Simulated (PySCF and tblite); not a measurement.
Values are calculated unless marked as measured or tabulated.
3 constitutional isomers of C₅H₁₂:

| isomer | SMILES |
| --- | --- |
| A | [CH3:1][C:2]([CH3:3])([CH3:4])[CH3:5] |
| B | [CH3:1][CH2:2][CH2:3][CH2:4][CH3:5] |
| C | [CH3:1][CH2:2][CH:3]([CH3:4])[CH3:5] |

Each isomer is a Boltzmann average at 298.15 K over at most 6 conformers: GFN2-xTB geometries, energies PBE0/def2-TZVP (IEF-PCM, chloroform) (D3(BJ) added where defined), GIAO shieldings CAM-B3LYP/pcSseg-1 (IEF-PCM, chloroform), GFN2-xTB thermal terms. Programs: PySCF with density fitting and tblite.

(1) What shifts does each isomer give (ppm)?

Shifts are unscaled: against experiment ¹³C can be off by 15 ppm or more and ¹H by 0.8 ppm.

Answers

(1) 
A: ¹H (against TMS): 1.00 (H1/H3/H4/H5, 12H). ¹³C (against TMS): 33.6 (C1/C3/C4/C5), 31.0 (C2).

B: ¹H (against TMS): 1.36 (H2/H4, 4H), 1.25 (H3, 2H), 1.04 (H1/H5, 6H). ¹³C (against TMS): 39.6 (C3), 27.6 (C2/C4), 16.7 (C1/C5).

C: ¹H (against TMS): 1.29 (H3, 1H), 1.21 (H2, 2H), 1.03 (H1, 3H), 0.97 (H4/H5, 6H). ¹³C (against TMS): 36.5 (C2), 35.0 (C3), 24.7 (C4/C5), 14.4 (C1).

The calculation behind this (17 atoms in its input) needed 3.5 min of wall time on one thread of Arm Neoverse V2, with a peak memory of 1.2 GiB. The host was shared, so the time is rough.
